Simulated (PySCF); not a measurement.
Planning a coupled-cluster job on `C=C(F)OC`.

Method: EOM-CCSD/aug-cc-pVDZ, vertical, frozen core, gas phase (PySCF 2.14.0). Geometry: PBE0-D3(BJ)/def2-SVP. Work: CCSD, 8 EOM-IP roots. The input is one job of a driver script: a line of settings, then coordinates in Å.

Command:
```bash
OMP_NUM_THREADS=1 python probes_run.py task.json out
```

Input:
```
{"job": {"kind": "eom", "basis": "aug-cc-pVDZ", "nee": 0}, "charge": 0, "multiplicity": 1}
C     -1.808675    -0.740282     0.336671
C     -0.610924    -0.365019    -0.107743
F     -0.148061    -0.764986    -1.290564
O      0.234008     0.424557     0.549677
C      1.479792     0.739483    -0.034130
H     -2.153809    -0.391424     1.307649
H     -2.428856    -1.391520    -0.275350
H      1.976125     1.421540     0.666358
H      1.360918     1.241710    -1.006784
H      2.104612    -0.157505    -0.170255
```

Hardware: one thread, Arm Neoverse V2 (aarch64), shared host. PySCF's memory limit was set to 3200 MB.

The basis has 160 functions.

Task: Which is nearest to the wall time?
A. 6.7 s
B. 6.7 min
C. 50 s

Result: B. The run took 6.7 min. 

Task: How much memory does it need at the peak?

Result: About 3.0 GiB. Peak memory is the resident size of the whole Python process, interpreter and libraries included.

Task: At this speed, how long would 100 such jobs take on 96 cores, one job a core?

Result: 100/96 gives 2 rounds of 6.7 min, about 13 min of wall time and 11 core-hours, if the jobs don't slow each other.

The host was shared with other jobs, so the times are rough.

The run converged: CCSD correlation energy -0.8552 Eh; T1 diagnostic 0.013; first ionisation 8.91 eV.
